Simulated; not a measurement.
**Surface energy of the (111) face (lowest termination tried) of fluorite BaF2 at several levels of theory**

No measured value is used here.

Q: Put these levels in order of the surface energy of the (111) face (lowest termination tried) that they give for fluorite BaF2, smallest first: PBE, PBEsol, r²SCAN.

A: PBE (0.27 J/m²), PBEsol (0.30 J/m²), r²SCAN (0.35 J/m²)

Computed faces are unreconstructed. Each level is taken at its own relaxed cell. The program's density-functional and Hartree–Fock values are scalar-relativistic unless marked +SOC, with PAW data made under PBE.
